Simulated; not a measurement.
Input for the program: FCI/cc-pV(D+d)Z on PH, 2S+1 = 3, a point of a bond scan (R = 1.929 Å). Files ending in .json are basis or fitting sets from the Basis Set Exchange.

Input:
```yaml
crystal:
  periodic: [false, false, false]
  atoms:
    - {symbol: P, position_ang: [-0.00000000, -0.00000000, -0.08928315]}
    - {symbol: H, position_ang: [0.00000000, 0.00000000, 1.83923294]}
basis:
  gaussian:
    orbitals: cc-pV_D+d_Z.json
magnetization: {spin_polarized: false, initial_magnetization: 2}
correlation: {method: fci, electrons: outside_noble_gas}
```

It printed:

```
WARN dft: RAYON_NUM_THREADS=2 ignored (pool sized by the plan → 2); use --threads N
Functional definition: HF
integrals: 0.01 GiB planned
460 factors; integrals over basis functions are off by at most 1.8e-7 eV
mean field: 0.06 GiB planned
mean field evaluation 1: about -9285.0754 eV, gradient 5.2e0 eV
mean field evaluation 2: about -9285.0757 eV, gradient 5.2e0 eV
mean field evaluation 4: about -9285.3127 eV, gradient 4.8e-1 eV
mean field evaluation 8: about -9285.3157 eV, gradient 3.9e-4 eV
mean field -9285.31568735 eV, -341.2290576972 hartree, gradient 3.0e-6 eV, S^2 2.000000; 0 other end points of the search recorded, 0 dependent functions left out
mean field evaluation 16: about -9285.5061 eV, gradient 5.2e-1 eV
5 core orbitals not correlated
reference -9285.31568735 eV, -341.2290576972 hartree; 4, 2 occupied and 19, 21 virtual orbitals, 460 factors
configuration interaction: 0.29 GiB planned
state -9288.77344070 eV, -341.3561277888 hartree
Total energy: -9288.77344070 eV, -341.3561277888 hartree
```

The run converged.

Cost: roughly 2.4 core-seconds.
